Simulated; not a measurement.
Breaking the Si1–H2 bond in SiH2 (SMILES [SiH2]) (multiplicity 1 held, fragments rigid). Energies count from the point at 1.523 Å.
Geometry at that point (charge 0, multiplicity 1):
```xyz
3

Si     0.014    -0.001     0.132
H     -0.112    -1.085    -0.930
H     -0.086     1.097    -0.919
```

Restricted levels (R-, RO-) in cc, def2 and unpolarised 6-31G sets keep to the state of the molecule at rest. Unrestricted levels (U-) break spin symmetry where that is lower. Full CI gives the lowest state of the spin. Curves can end on different states.

Correlated levels freeze the cores.

Codes used: the program.

The comparison value is 313.6 kJ/mol (FCI/cc-pV(D+d)Z). Full CI is exact for the correlated electrons in its own basis alone.

Order these levels by the size of their error in the energy at R = 4.874 Å, against full CI in the same basis, smallest first: U-MP2/cc-pV(D+d)Z, R-SCS-MP2/cc-pV(D+d)Z, U-HF/cc-pV(D+d)Z, R-CCSD/cc-pV(D+d)Z, R-MP2/cc-pV(D+d)Z. Give each level's value less the comparison value.

U-MP2/cc-pV(D+d)Z (-25.3 kJ/mol), R-CCSD/cc-pV(D+d)Z (31.2 kJ/mol), U-HF/cc-pV(D+d)Z (-64.5 kJ/mol), R-SCS-MP2/cc-pV(D+d)Z (93.4 kJ/mol), R-MP2/cc-pV(D+d)Z (131.0 kJ/mol)

This far out R-CCSD ends too high, as do the restricted MP2 levels: that is a failure of these methods on a closed-shell reference once the bond is broken, not the bond's true energy.

Doubts at one or more of the structures used: a spin-contaminated determinant (U-MP2/cc-pV(D+d)Z, U-HF/cc-pV(D+d)Z); a restricted determinant that unrestricted orbitals would lower (R-SCS-MP2/cc-pV(D+d)Z, R-CCSD/cc-pV(D+d)Z, R-MP2/cc-pV(D+d)Z); other coupled-cluster roots lie near (R-CCSD/cc-pV(D+d)Z); T1 above 0.05 (R-CCSD/cc-pV(D+d)Z).
